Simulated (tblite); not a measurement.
# CH5ClSi (SMILES [H][Si]([H])(C)Cl): IPEA1-xTB

Aim: the energy change on altering one bond length of CH5ClSi at IPEA1-xTB, from 2 runs. 

Program for the calculation: tblite 0.8.0.

16 further runs of the same task are left out: 16 set aside as unsound or not needed.

## Step 1: The structure to begin with

CH5ClSi: 8 atoms, total charge 0, spin state singlet. As SMILES, `[H][Si]([H])(C)Cl`. Geometry: relaxed at GFN2-xTB.

Bond lengths: Si1–C4 1.895 Å, Si1–Cl8 2.021 Å, Si1–H2 1.462 Å, Si1–H3 1.462 Å, C4–H5 1.086 Å, C4–H6 1.087 Å, C4–H7 1.088 Å. Some angles: C4–Si1–Cl8 108.8°, Si1–C4–H5 111.1°, Si1–C4–H6 111.5°, Si1–C4–H7 111.4°, H2–Si1–C4 110.9°, H2–Si1–Cl8 107.7°, H3–Si1–C4 110.8°, H3–Si1–Cl8 107.7°, H5–C4–H6 107.7°, H5–C4–H7 107.6°.

## Step 2: Energy and forces at IPEA1-xTB

Input file calc.py:

```python
import json
import numpy as np
from tblite.interface import Calculator

symbols = ["Si", "H", "H", "C", "H", "H", "H", "Cl"]
numbers = np.array([14, 1, 1, 6, 1, 1, 1, 17])
positions = np.array([  # bohr
    [0.886206, -1.272088, 0.638935],
    [0.857218, -1.340307, 3.400184],
    [3.476624, -1.374473, -0.313506],
    [-0.806460, 1.636843, -0.584606],
    [0.056597, 3.352374, 0.137440],
    [-2.782622, 1.649277, -0.023074],
    [-0.748464, 1.729931, -2.637302],
    [-0.939099, -4.381576, -0.618073],
])

calculator = Calculator("IPEA1-xTB", numbers, positions, charge=0, uhf=0)
calculator.set("accuracy", 0.1)
calculator.add("spin-polarization", 1.0)
sp = calculator.singlepoint()

print(f"Energy: {sp.get('energy') * 27.211386:.8f} eV")
eps = np.atleast_2d(sp.get("orbital-energies")) * 27.211386
occ = np.atleast_2d(sp.get("orbital-occupations"))
filled = occ.sum(axis=0) if eps.shape[0] == 1 else occ[0]
homo = np.nonzero(filled > 0.5)[0].max()
print(f"HOMO {eps[0, homo]:.4f} eV")
if homo + 1 < eps.shape[1]:
    print(f"LUMO {eps[0, homo + 1]:.4f} eV, gap {eps[0, homo + 1] - eps[0, homo]:.4f} eV")
mu = sp.get("dipole") * 2.541746
print(f"Dipole moment: {np.linalg.norm(mu):.4f} D, components " + " ".join(f"{c:.4f}" for c in mu))
q = sp.get("charges")
g = sp.get("gradient")
print("atom     charge      dE/dx        dE/dy        dE/dz   (Eh/bohr)")
for i, s in enumerate(symbols):
    print(f"{s:<2}{i + 1:<3} {q[i]:9.4f} {g[i, 0]:12.7f} {g[i, 1]:12.7f} {g[i, 2]:12.7f}")
print(f"gradient norm {np.linalg.norm(g):.6f} Eh/bohr")
out = {k: np.asarray(sp.get(k)).tolist() for k in ("energy", "gradient", "charges", "dipole", "orbital-energies", "orbital-occupations")}
out.update(symbols=symbols, positions=(positions * 0.529177210903).tolist())
json.dump(out, open("results.json", "w"))
```

Launch:

```
python calc.py
```

The log of the run:

```text
------------------------------------------------------------
  cycle        total energy    energy error   density error
------------------------------------------------------------
      1     -11.56562854159  -1.1689265E+01   3.2112417E-01
      2     -11.58455762711  -1.8929086E-02   1.7211210E-01
      3     -11.57040697097   1.4150656E-02   8.3863651E-02
      4     -11.59177787619  -2.1370905E-02   4.8277433E-03
      5     -11.59185694505  -7.9068858E-05   8.6904778E-04
      6     -11.59185792683  -9.8178555E-07   1.3142902E-04
      7     -11.59185795098  -2.4147440E-08   4.1185271E-05
      8     -11.59185795822  -7.2428019E-09   1.1148168E-05
      9     -11.59185795861  -3.8751935E-10   2.4907751E-06
     10     -11.59185795863  -1.6674662E-11   9.5442680E-07
------------------------------------------------------------

 total:                                   0.016 sec
Energy: -315.43052137 eV
HOMO -12.1669 eV
LUMO -5.6024 eV, gap 6.5645 eV
Dipole moment: 2.4283 D, components 0.3999 2.3815 0.2557
atom     charge      dE/dx        dE/dy        dE/dz   (Eh/bohr)
Si1      0.1929   -0.0022449    0.0209614   -0.0018707
H 2     -0.0517   -0.0007166   -0.0000897    0.0147047
H 3     -0.0517    0.0135240   -0.0002960   -0.0056725
C 4     -0.1158   -0.0116185    0.0148624   -0.0079708
H 5      0.0396   -0.0000720   -0.0117167   -0.0003144
H 6      0.0445    0.0098155   -0.0035980   -0.0006882
H 7      0.0444    0.0020893   -0.0038858    0.0091559
Cl8     -0.1022   -0.0107766   -0.0162377   -0.0073441
gradient norm 0.045645 Eh/bohr
```

Wall time 0.35 s (1 thread of Intel Xeon at 2.70GHz, shared host).

## Step 3: The distorted shape at the same level

Input file geom.xyz:

```xyz
8

Si     0.103607    -1.399387     0.032450
H      0.088267    -1.435487     1.493640
H      1.474397    -1.453567    -0.471560
C     -0.792113     0.139953    -0.615020
H      0.029950     1.774000     0.072730
H     -1.837853     0.146533    -0.317870
H     -0.761423     0.189213    -1.701260
Cl    -0.862303    -3.044857    -0.632730
```

Input file calc.py:

```python
import json
import numpy as np
from ase.io import read
from tblite.ase import TBLite
from ase.units import Debye

atoms = read("geom.xyz")
start = atoms.get_positions()

atoms.calc = TBLite(method="IPEA1-xTB", accuracy=0.1, spin_polarization=1.0, verbosity=0)
print(f"E: {atoms.get_potential_energy():.6f} eV")
print(f"Dipole: {np.linalg.norm(atoms.get_dipole_moment()) / Debye:.4f} D")
for a, q in zip(atoms, atoms.get_charges()):
    print(f"{a.symbol}{a.index + 1} {q:+.4f}")
print("Forces (eV/angstrom):")
for a, F in zip(atoms, atoms.get_forces()):
    print(f"{a.symbol:<2} {F[0]:11.6f} {F[1]:11.6f} {F[2]:11.6f}")
json.dump(dict(energy=atoms.get_potential_energy(), forces=atoms.get_forces().tolist(), dipole=atoms.get_dipole_moment().tolist(), charges=atoms.get_charges().tolist(),
               symbols=atoms.get_chemical_symbols(), start=start.tolist(), final=atoms.positions.tolist()), open("results.json", "w"))
```

Launch:

```
python calc.py
```

The log of the run:

```text
E: -311.097476 eV
Dipole: 1.3514 D
Si1 +0.1921
H2 -0.0531
H3 -0.0521
C4 -0.0709
H5 -0.0027
H6 +0.0430
H7 +0.0428
Cl8 -0.0992
Forces (eV/angstrom):
Si    0.286269   -0.023021    0.252751
H     0.000326    0.018215   -0.769839
H    -0.723400    0.032823    0.257885
C     1.895298    1.317078    1.475144
H    -2.033996   -3.957624   -1.701195
H    -0.078488    0.865955    0.239048
H     0.176912    0.877114   -0.078823
Cl    0.477079    0.869460    0.325029
```

Run time: 1.7 s. Hardware: 1 thread of Intel Xeon at 2.70GHz, shared host.

## Step 4: Outcome

Level: IPEA1-xTB.

| quantity | value |
| --- | --- |
| first shape: total energy | -11.59186 Eh |
| first shape: dipole moment | 2.43 D |
| first shape: HOMO energy | -12.17 eV |
| first shape: LUMO energy | -5.60 eV |
| first shape: HOMO–LUMO gap | 6.56 eV |
| first shape: largest force on an atom | 1.088 eV/Å |
| distorted shape: total energy | -11.43262 Eh |
| distorted shape: dipole moment | 1.35 D |
| distorted shape: largest force on an atom | 4.764 eV/Å |
| energy change with the C4–H5 bond stretched from 1.086 to 1.954 Å | 4.333 eV |

In words: With the C4–H5 bond stretched from 1.086 to 1.954 Å the energy rises by 4.33 eV (418 kJ/mol). The first shape isn't relaxed at this level, so the change isn't measured from a minimum. The largest force (first shape) is 1.09 eV/Å: the shape isn't a stationary point for this species at this level. Mulliken charges (first shape) run from -0.12 on C4 to +0.19 on Si1.
